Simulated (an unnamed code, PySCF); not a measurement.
Process, species as SMILES: C=O (CH2O) → [CH]=O + H atom (the C-H bond at the site shown breaks; other sites are not compared here)
Each molecule is optimised on its own at B3LYP-D3(BJ)/def2-TZVP (unnamed code).
Geometry of the first species:
SMILES: C=O
```xyz
4

O     -0.0009    -0.0102     0.6728
C      0.0007     0.0079    -0.5259
H     -0.0027     0.9554    -1.0993
H      0.0057    -0.9218    -1.1276
```
Charge 0, spin multiplicity 1.

Quantity: bond dissociation energy (enthalpy at 298 K, with B3LYP-D3(BJ) rigid-rotor harmonic-oscillator terms from PySCF), in kcal/mol. Valence correlation only, unless marked. UHF or UKS for open shells. No spin-orbit coupling. No relativistic terms. FCI takes restricted orbitals. CBS(X,Y): correlation extrapolated as X^-3; Hartree-Fock from the larger set.

From measured enthalpies of formation at 298 K: 88.2 kcal/mol (C=O (CH2O) -26.1, ATcT 1.112; [CH]=O 10.0, G2/97 table; H atom 52.1, ATcT 1.112). It holds spin-orbit effects, which the calculations lack, and core correlation, which the frozen-core levels lack. This is an older compilation, not checked against later work.

```csv
level,program,bond dissociation energy (kcal/mol),error against measurement
HF/6-31G,unnamed code,70.8,-17.4
HF/6-31G*,unnamed code,68.5,-19.7
revPBE-D3(BJ)/def2-TZVPD,unnamed code + dftd3,82.8,-5.4
TPSS-D4/def2-TZVPD,PySCF + dftd4,86.3,-1.9
B3LYP-D4/def2-TZVPD,unnamed code + dftd4,86.2,-2.0
RI-MP2/cc-pVTZ,unnamed code,85.3,-2.9
SCS-MP2/cc-pVDZ,unnamed code,82.9,-5.3
CCSD(T)/6-31G*,unnamed code,80.2,-8.0
FCI/STO-3G,unnamed code,95.2,7.0
"CCSD(T)/CBS(def2-TZVPPD,def2-QZVPPD)",unnamed code,88.3,0.1
```
